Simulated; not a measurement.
Pulling on the O1–H2 bond in OH (multiplicity 2 held). Energies count from the point at 0.977 Å.


| level | energy at R = 3.907 Å (kcal/mol) | cost |
|---|---|---|
| U-HF/cc-pVTZ | 67.37 | - |
| RO-PBE/cc-pVTZ | 156.09 | - |
| U-PBE/cc-pVTZ | 108.25 | ×1 |
| RO-r2SCAN/cc-pVTZ | 168.15 | - |
| U-r2SCAN/cc-pVTZ | 107.28 | ×0.5 |
| U-B3LYP/cc-pVTZ | 106.67 | ×0.2 |
| RO-MP2/cc-pVTZ | 110.89 | - |
| U-MP2/cc-pVTZ | 102.94 | - |
| U-SCS-MP2/cc-pVTZ | 103.90 | - |
| U-CCSD/cc-pVTZ | 101.43 | - |
| U-CCSD(T)/cc-pVTZ | 102.81 | ×0.6 |
| CASSCF(7,5)/cc-pVTZ | 83.95 | - |
| FIC-MRCISD on CASSCF(7,5)/cc-pVTZ | 101.07 | - |
| FIC-MRCISD+Q on CASSCF(7,5)/cc-pVTZ | 102.30 | - |

The rows run from 67.37 (U-HF/cc-pVTZ) to 168.15 kcal/mol (RO-r2SCAN/cc-pVTZ). In cc-pVTZ the value moves U-HF 67.37, U-MP2 102.94, U-CCSD 101.43, U-CCSD(T) 102.81, a shift of 35.44 from U-HF to U-CCSD(T). The 3 U-functionals in cc-pVTZ without D3 or D4 span 1.58, from U-B3LYP to U-PBE.

Restricted levels (R-, RO-) in cc, def2 and unpolarised 6-31G sets keep to the state of the molecule at rest. Unrestricted levels (U-) break spin symmetry where that is lower. Active spaces are followed from rest. Curves can end on different states.

Cores are frozen in the correlated methods.

Doubts at one or more of the structures used: a spin-contaminated determinant (U-HF/cc-pVTZ, U-PBE/cc-pVTZ, U-r2SCAN/cc-pVTZ, U-B3LYP/cc-pVTZ, U-MP2/cc-pVTZ, U-SCS-MP2/cc-pVTZ, U-CCSD/cc-pVTZ, U-CCSD(T)/cc-pVTZ); a restricted determinant that unrestricted orbitals would lower (RO-PBE/cc-pVTZ, RO-r2SCAN/cc-pVTZ, RO-MP2/cc-pVTZ).

Codes used: unnamed code (Gaussian orbitals). Values without a source in brackets are computed.

Costs are rough ratios of core time to U-PBE/cc-pVTZ (about 1.9 s over the structures, on one shared machine); a dash marks a level with no comparable run of its own.

The program is a quantum-chemistry and plane-wave code.
